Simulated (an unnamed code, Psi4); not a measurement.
Species: CH4BO2 (charge 0, doublet). SMILES: [CH2]B(O)O
Geometry: optimised at B3LYP-D3(BJ)/def2-TZVP (unnamed code).

Wanted: enthalpy of formation at 298 K, in kcal/mol. Conventions: frozen cores in correlated levels; open shells spin-unrestricted; six Cartesian d functions in 6-31G* and its kin unless marked 5d; spin-orbit terms left out; non-relativistic; no dispersion term unless named. CBS marks a two-point X^-3 extrapolation of the correlation energy; Hartree-Fock from the larger set. First-principles rows: single points at B3LYP-D3(BJ) geometries (unnamed code), with unscaled harmonic terms from B3LYP/6-31G* (unnamed code) at its own minima, enthalpies of formation by atomisation with measured atoms.

```json
[
 {"species": "[CH2]B(O)O", "coefficient": "+1", "E at wB97X-D/6-31G* (Psi4), Eh": "-215.78675", "E at B3LYP/def2-TZVPD (unnamed code), Eh": "-215.97247", "H(298 K) - E, kcal/mol": "39.85"},
 {"species": "B atom", "coefficient": "-1", "E at wB97X-D/6-31G* (Psi4), Eh": "-24.64204", "E at B3LYP/def2-TZVPD (unnamed code), Eh": "-24.66397", "H(298 K) - E, kcal/mol": "-"},
 {"species": "C atom", "coefficient": "-1", "E at wB97X-D/6-31G* (Psi4), Eh": "-37.83024", "E at B3LYP/def2-TZVPD (unnamed code), Eh": "-37.85953", "H(298 K) - E, kcal/mol": "-"},
 {"species": "H atom", "coefficient": "-4", "E at wB97X-D/6-31G* (Psi4), Eh": "-0.50061", "E at B3LYP/def2-TZVPD (unnamed code), Eh": "-0.50215", "H(298 K) - E, kcal/mol": "-"},
 {"species": "O atom", "coefficient": "-2", "E at wB97X-D/6-31G* (Psi4), Eh": "-75.03624", "E at B3LYP/def2-TZVPD (unnamed code), Eh": "-75.09698", "H(298 K) - E, kcal/mol": "-"}
]
```

The atoms take no thermal term, since their enthalpies of formation at 0 K are used: the result is the sum of coefficient times E, plus the molecule's thermal term, plus number times (enthalpy of formation minus H(298) - H(0)) over the atoms. Measured values of the atoms (G2/97 table in ASE), kcal/mol:

```json
[
 {"atom": "B", "number": "1", "enthalpy of formation of the gas at 0 K": "136.20", "H(298) - H(0) of the element's standard state": "0.29"},
 {"atom": "C", "number": "1", "enthalpy of formation of the gas at 0 K": "169.98", "H(298) - H(0) of the element's standard state": "0.25"},
 {"atom": "H", "number": "4", "enthalpy of formation of the gas at 0 K": "51.63", "H(298) - H(0) of the element's standard state": "1.01"},
 {"atom": "O", "number": "2", "enthalpy of formation of the gas at 0 K": "58.99", "H(298) - H(0) of the element's standard state": "1.04"}
]
```

Coupled cluster (unnamed code) is a level with limits of its own, used here on species with T1 under 0.025 (0.045 for open shells) and stable references: CCSD(T)/CBS(aug-cc-pVTZ,aug-cc-pVQZ). Value to compare with, CCSD(T)/CBS(aug-cc-pVTZ,aug-cc-pVQZ) (unnamed code): -122.0 kcal/mol. 1 Eh = 627.5095 kcal/mol.

### Question
Compute it at each level from the table, and compare with CCSD(T)/CBS(aug-cc-pVTZ,aug-cc-pVQZ) (unnamed code).

### Answer

- wB97X-D/6-31G*: the sum of coefficient times E is -1.23955 Eh, or -777.83 kcal/mol; the thermal terms add 39.85; the atoms' measured terms add 624.02. Result: -114.0 kcal/mol. Its difference against CCSD(T)/CBS(aug-cc-pVTZ,aug-cc-pVQZ) (unnamed code) is 8.0 kcal/mol.
- B3LYP/def2-TZVPD: the sum of coefficient times E is -1.24641 Eh, or -782.13 kcal/mol; the thermal terms add 39.85; the atoms' measured terms add 624.02. Result: -118.3 kcal/mol. Its difference against CCSD(T)/CBS(aug-cc-pVTZ,aug-cc-pVQZ) (unnamed code) is 3.7 kcal/mol.
